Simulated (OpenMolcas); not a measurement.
# A workflow on doublet BH2Cl+

We compute the energy (ROHF/STO-3G), then a single-point energy (CASSCF(3,3)/STO-3G), then the energy (CASPT2(3,3)/STO-3G), then a single-point energy (SC-NEVPT2(3,3)/STO-3G), then a single-point energy (MRCI(3,3)/STO-3G) of doublet BH2Cl+. 

The results are computed with OpenMolcas 26.06.

1 further run of the same task is left out (set aside as unsound or not needed).

## Step 1: The system as given

BH2Cl+: 4 atoms, total charge +1, spin state doublet. As SMILES of the parent species, `BCl`. The shape is that of a PBE0-D4/def2-TZVP optimisation. That shape belongs to the parent species and isn't relaxed for this state.

Bond lengths: B1–Cl2 1.733 Å, B1–H3 1.190 Å, B1–H4 1.190 Å. Angles: Cl2–B1–H3 118.1°, Cl2–B1–H4 118.1°, H3–B1–H4 123.7°.

## Step 2: A single-point energy at ROHF/STO-3G (run 1)

struct.xyz reads:

```xyz
4

B     -0.116700     0.021700    -0.075300
Cl     1.365000    -0.395300     0.721200
H     -1.106200    -0.559500     0.240400
H     -0.086600     0.872800    -0.906600
```

step1.input reads:

```
* BClH2 Hartree-Fock

&GATEWAY
  BasLib = $CurrDir
  Coord = struct.xyz
  Basis = STO-3G
  Group = NoSym

&SEWARD

&SCF
  UHF
  Charge = 1
  Spin = 2
  Scramble = 0.25
  PrOrbitals = 1 1

&RASSCF
  FileOrb = $Project.UnaOrb
  Spin = 2
  Nactel = 1 0 0
  Inactive = 11
  Ras2 = 1
  OutOrbitals = Canonical
  OrbListing = Nothing
```

The basis set STO-3G is read from a file made from the Basis Set Exchange's data (not shown).

Command:

```
$ export MOLCAS_MEM=1860
$ pymolcas step1.input > step1.log
```

The program printed:

```text
--- Start Module: gateway ---
[...]
--- Stop Module: gateway /rc=_RC_ALL_IS_WELL_ ---
[...]
      Basis functions           16
[...]
--- Start Module: scf ---
[...]
       Convergence after  22 Iterations
[...]
::    Total SCF energy                               -479.7592845238
[...]
      Total spin, S                                     0.5018541155
[...]
--- Stop Module: scf /rc=_RC_ALL_IS_WELL_ ---
--- Start Module: rasscf ---
[...]
      Number of active orbitals                  1
[...]
      Spin quantum number                      0.5
[...]
      Active orbitals                            1
[...]
      Number of CSFs                             1
[...]
      Number of root(s) required                 1
[...]
      Convergence after  8 iterations
[...]
      printout of CI-coefficients larger than  0.05 for root  1
      energy=    -479.758265
      conf/sym  1     Coeff  Weight
             1  u   1.00000 1.00000
      Natural orbitals and occupation numbers for root  1
      sym 1:   1.000000
      ************************************************************************************************************************
      *                                                    Final results                                                     *
[...]
::    RASSCF root number  1 Total energy:   -479.75826491
[...]
      Total electronic charge=   23.000000
      Total            charge=    1.000000
[...]
      Dipole Moment (debye):
      Origin of the operator (angstrom)=    0.9427   -0.2765    0.4942
                   X= -1.8045E+00               Y=  5.0777E-01               Z= -9.6996E-01           Total=  2.1106E+00
      Center of Charge (angstrom)
[...]
--- Stop Module: rasscf /rc=_RC_ALL_IS_WELL_ ---
[...]
```

Run time: 2.4 s. Hardware: 1 thread of Arm Neoverse V2, shared host; peak memory 0.37 GiB.

## Step 3: A single-point energy at CASSCF(3,3)/STO-3G (run 2)

struct.xyz is that of step 2.

step2.input reads:

```
* BClH2 CASSCF
&GATEWAY
BasLib=$CurrDir
Coord=struct.xyz
Basis=STO-3G
Group=NoSym
&SEWARD
&RASSCF
FileOrb=$CurrDir/step1.RasOrb
Spin=2
Nactel=3 0 0
Inactive=10
Ras2=3
OrbListing=Nothing
OrbAppear=Compact
```

The basis set STO-3G is read from a file made from the Basis Set Exchange's data (not shown).

Command:

```
$ export MOLCAS_MEM=1860
$ pymolcas step2.input > step2.log
```

The program printed:

```text
--- Start Module: gateway ---
[...]
--- Stop Module: gateway /rc=_RC_ALL_IS_WELL_ ---
--- Start Module: seward ---
[...]
      Basis functions           16
--- Stop Module: seward /rc=_RC_ALL_IS_WELL_ ---
--- Start Module: rasscf ---
[...]
      Number of active orbitals                  3
[...]
      Spin quantum number                      0.5
[...]
      Active orbitals                            3
[...]
      Number of CSFs                             8
[...]
      Number of root(s) required                 1
[...]
      Convergence after 58 iterations
[...]
      printout of CI-coefficients larger than  0.05 for root  1
      energy=    -479.772879
      conf/sym  111     Coeff  Weight
             1  2u0   0.99523 0.99048
             8  0u2   0.08837 0.00781
      Natural orbitals and occupation numbers for root  1
      sym 1:   1.982241   0.999803   0.017955
      ************************************************************************************************************************
      *                                                    Final results                                                     *
[...]
::    RASSCF root number  1 Total energy:   -479.77287896
[...]
      Total electronic charge=   23.000000
      Total            charge=    1.000000
[...]
      Dipole Moment (debye):
      Origin of the operator (angstrom)=    0.9427   -0.2765    0.4942
                   X= -1.7955E+00               Y=  4.7838E-01               Z= -9.3865E-01           Total=  2.0818E+00
      Center of Charge (angstrom)
[...]
--- Stop Module: rasscf /rc=_RC_ALL_IS_WELL_ ---
[...]
```

Run time: 2.6 s. Hardware: 1 thread of Arm Neoverse V2, shared host; peak memory 0.37 GiB.

## Step 4: A single-point energy at CASPT2(3,3)/STO-3G (run 3)

struct.xyz is that of step 3.

step3.inp reads:

```
&GATEWAY
  BASLIB=$CurrDir
  COORD=struct.xyz
  BASIS=STO-3G
  GROUP=NoSym

&SEWARD

&RASSCF
  FILEORB=$CurrDir/step2.RasOrb
  SPIN=2
  NACTEL=3 0 0
  INACTIVE=10
  RAS2=3
  ORBLISTING=Nothing
  ORBAPPEAR=Compact

&CASPT2
  IMAGINARY=0.1
  FROZEN=6
```

The basis set STO-3G is read from a file made from the Basis Set Exchange's data (not shown).

Command:

```
$ export MOLCAS_MEM=1860
$ pymolcas step3.inp > step3.log
```

The program printed:

```text
--- Start Module: gateway ---
[...]
--- Stop Module: gateway /rc=_RC_ALL_IS_WELL_ ---
[...]
      Basis functions           16
[...]
--- Start Module: rasscf ---
[...]
      Number of active orbitals                  3
[...]
      Spin quantum number                      0.5
[...]
      Active orbitals                            3
[...]
      Number of CSFs                             8
[...]
      Number of root(s) required                 1
[...]
      Convergence after  4 iterations
[...]
      printout of CI-coefficients larger than  0.05 for root  1
      energy=    -479.772879
      conf/sym  111     Coeff  Weight
             1  2u0   0.99523 0.99048
             8  0u2   0.08837 0.00781
      Natural orbitals and occupation numbers for root  1
      sym 1:   1.982241   0.999803   0.017955
      ************************************************************************************************************************
      *                                                    Final results                                                     *
[...]
::    RASSCF root number  1 Total energy:   -479.77287896
[...]
      Total electronic charge=   23.000000
      Total            charge=    1.000000
[...]
      Dipole Moment (debye):
      Origin of the operator (angstrom)=    0.9427   -0.2765    0.4942
                   X= -1.7955E+00               Y=  4.7838E-01               Z= -9.3864E-01           Total=  2.0818E+00
      Center of Charge (angstrom)
[...]
--- Stop Module: rasscf /rc=_RC_ALL_IS_WELL_ ---
--- Start Module: caspt2 ---
[...]
      E2 (Variational):          -0.0323345568
      Total energy:            -479.8052135136
[...]
      Reference weight:           0.98392
[...]
::    CASPT2 Root  1     Total energy:   -479.80521351
[...]
--- Stop Module: caspt2 /rc=_RC_ALL_IS_WELL_ ---
[...]
```

Run time: 1.6 s. Hardware: 1 thread of Arm Neoverse V2, shared host; peak memory 0.37 GiB.

## Step 5: The energy at SC-NEVPT2(3,3)/STO-3G (run 4)

struct.xyz is that of step 4.

step4.input reads:

```
&GATEWAY
 BasLib = $CurrDir
 Coord = struct.xyz
 Basis = STO-3G
 Group = NoSym

&SEWARD

&RASSCF
 FileOrb = $CurrDir/step2.RasOrb
 Spin = 2
 Nactel = 3 0 0
 Inactive = 10
 Ras2 = 3
 OrbListing = Nothing
 OrbAppear = Compact

&CASPT2
 SC-NEVPT2
 Frozen = 6
```

The basis set STO-3G is read from a file made from the Basis Set Exchange's data (not shown).

Command:

```
$ export MOLCAS_MEM=1860
$ pymolcas step4.input > step4.log
```

The program printed:

```text
--- Start Module: gateway ---
[...]
--- Stop Module: gateway /rc=_RC_ALL_IS_WELL_ ---
[...]
      Basis functions           16
[...]
--- Start Module: rasscf ---
[...]
      Number of active orbitals                  3
[...]
      Spin quantum number                      0.5
[...]
      Active orbitals                            3
[...]
      Number of CSFs                             8
[...]
      Number of root(s) required                 1
[...]
      Convergence after  4 iterations
[...]
      printout of CI-coefficients larger than  0.05 for root  1
      energy=    -479.772879
      conf/sym  111     Coeff  Weight
             1  2u0   0.99523 0.99048
             8  0u2   0.08837 0.00781
      Natural orbitals and occupation numbers for root  1
      sym 1:   1.982241   0.999803   0.017955
      ************************************************************************************************************************
      *                                                    Final results                                                     *
[...]
::    RASSCF root number  1 Total energy:   -479.77287896
[...]
      Total electronic charge=   23.000000
      Total            charge=    1.000000
[...]
      Dipole Moment (debye):
      Origin of the operator (angstrom)=    0.9427   -0.2765    0.4942
                   X= -1.7955E+00               Y=  4.7838E-01               Z= -9.3864E-01           Total=  2.0818E+00
      Center of Charge (angstrom)
[...]
--- Stop Module: rasscf /rc=_RC_ALL_IS_WELL_ ---
--- Start Module: caspt2 ---
[...]
      E2 (Variational):          -0.0324217420
[...]
      E2 (Variational):          -0.0321059241
      Total energy:            -479.8049848809
[...]
      Reference weight:           0.98430
[...]
::    SC-NEVPT2 Root  1     Total energy:   -479.80498488
[...]
--- Stop Module: caspt2 /rc=_RC_ALL_IS_WELL_ ---
[...]
```

Run time: 1.6 s. Hardware: 1 thread of Arm Neoverse V2, shared host; peak memory 0.37 GiB.

## Step 6: A single-point energy at MRCI(3,3)/STO-3G (run 5)

struct.xyz is that of step 5.

step5.input reads:

```
* BClH2 MRCI

&gateway
  baslib=$CurrDir
  coord=struct.xyz
  basis=STO-3G
  group=NoSym

&seward

&rasscf
  fileorb=$CurrDir/step2.RasOrb
  spin=2
  nactel=3 0 0
  inactive=10
  ras2=3
  orblisting=Nothing
  orbappear=Compact

&motra
  lumorb
  frozen=6

&guga
  electrons=11
  spin=2
  inactive=4
  active=3
  ciall=1

&mrci
  sdci
```

The basis set STO-3G is read from a file made from the Basis Set Exchange's data (not shown).

Command:

```
$ export MOLCAS_MEM=1860
$ pymolcas step5.input > step5.log
```

The program printed:

```text
--- Start Module: gateway ---
[...]
--- Stop Module: gateway /rc=_RC_ALL_IS_WELL_ ---
[...]
      Basis functions           16
[...]
      Number of active orbitals                  3
[...]
      Spin quantum number                      0.5
[...]
      Active orbitals                            3
[...]
      Number of CSFs                             8
[...]
      Number of root(s) required                 1
[...]
      Convergence after  4 iterations
[...]
      printout of CI-coefficients larger than  0.05 for root  1
      energy=    -479.772879
      conf/sym  111     Coeff  Weight
             1  2u0   0.99523 0.99048
             8  0u2   0.08837 0.00781
      Natural orbitals and occupation numbers for root  1
      sym 1:   1.982241   0.999803   0.017955
      ************************************************************************************************************************
      *                                                    Final results                                                     *
[...]
::    RASSCF root number  1 Total energy:   -479.77287896
[...]
      Dipole Moment (debye):
      Origin of the operator (angstrom)=    0.9427   -0.2765    0.4942
                   X= -1.7955E+00               Y=  4.7838E-01               Z= -9.3864E-01           Total=  2.0818E+00
      Center of Charge (angstrom)
[...]
--- Start Module: guga ---
[...]
--- Stop Module: guga /rc=_RC_ALL_IS_WELL_ ---
[...]
       (But an ACPF correction will be computed)
       USE THE DEFAULT ACPF G-VALUE GFAC=  0.18181818181818182
[...]
                      CI ENERGY:  -479.82055549
[...]
                ACPF CORRECTION:    -0.00220719
[...]
      Total electronic charge=   23.000000
      Total            charge=    1.000000
[...]
     ACPF CORRECTION:     -0.00220719
[...]
  CI State   1     Total energy:   -479.82055549     QDav:     -0.00272571     QACPF:     -0.00220719
[...]
```

It took 1.9 s on 1 thread of Arm Neoverse V2, shared host; peak memory 0.37 GiB.

## Step 7: What came out

| quantity | value |
| --- | --- |
| run 1, ROHF/STO-3G: total energy | -479.75826 Eh |
| run 2, CASSCF(3,3)/STO-3G | no result (a known fault or a wrong state: its values are left out) |
| run 3, CASPT2(3,3)/STO-3G | no result (a known fault or a wrong state: its values are left out) |
| run 4, SC-NEVPT2(3,3)/STO-3G | no result (a known fault or a wrong state: its values are left out) |
| run 5, MRCI(3,3)/STO-3G | no result (a known fault or a wrong state: its values are left out) |

4 of the 5 runs ended normally but are set aside, since settings or state are in doubt.
